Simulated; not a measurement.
A nudged elastic band was laid between two geometries of CH2OS + FH (7 atoms, charge 0, multiplicity 1).

Method: RKS PBE-D4/def2-SVP.

```
movable images  : 5
climbing image  : yes
spring          : 5.0 eV/Å²
optimiser       : quadratic models (default)
start path      : through a guess of the saddle point
force threshold : 0.05 eV/Å
iteration limit : 60
end points      : relaxed
```

Image 0:

```xyz
7
Properties=species:S:1:pos:R:3
H -0.908 0.635 0.012
O -0.474 0.582 -0.911
C 0.585 -0.183 -0.835
H 1.099 -0.276 -1.815
S 1.182 -0.968 0.503
H -0.333 -0.179 1.510
F -1.150 0.388 1.537
```

Image 6:

```xyz
7
Properties=species:S:1:pos:R:3
H -1.179 0.719 0.407
O -0.430 0.572 -0.985
C 0.560 -0.152 -0.888
H 1.209 -0.364 -1.776
S 1.134 -0.951 0.567
H 0.091 -0.426 1.321
F -1.384 0.602 1.354
```

Which bonds break or form, and what moves?

Bonds broken: H1–O2, H6–F7. Bonds formed: H1–F7, S5–H6.

Give the energies along the band, and the barrier.

The forces met the threshold. The highest image is number 3 of 0 to 6, 0.199 eV above the first end and 0.176 eV above the last; the last end lies 0.023 eV above the first. A vibrational analysis at the climbing image gives one clearly imaginary mode, 1044i cm⁻¹: a first-order saddle point. The orbitals stay closed-shell, which can raise the energy where a bond breaks towards radicals; this wasn't checked here.

```
image  path coordinate (Å)  energy (eV)  H1–O2 (Å)  H6–F7 (Å)  H1–F7 (Å)
    0                 0.00        0.000       1.02       1.00       1.56
    1                 0.16        0.027       1.04       1.03       1.45
    2                 0.32        0.127       1.10       1.12       1.30
    3                 0.47        0.199       1.21       1.27       1.17
    4                 0.65        0.129       1.35       1.45       1.05
    5                 0.83        0.048       1.48       1.63       1.00
    6                 1.00        0.023       1.59       1.80       0.98
```

What is the geometry of the highest image?


```xyz
7
Properties=species:S:1:pos:R:3
H -0.980 0.632 0.206
O -0.489 0.589 -0.899
C 0.536 -0.153 -0.818
H 1.121 -0.310 -1.751
S 1.096 -0.932 0.594
H -0.123 -0.275 1.324
F -1.161 0.449 1.344
```

What are the harmonic wavenumbers there?

1044i, 277, 430, 485, 667, 837, 871, 917, 1191, 1301, 1341, 1572, 1667, 1849, 3030 cm⁻¹.

The band took 11 iterations and of the order of 90 core-seconds.

Time of the run: 49 s on 2 threads of Intel(R) Xeon(R) CPU @ 2.80GHz (Skylake/Cascade Lake), on a shared host, peak memory 0.18 GiB.
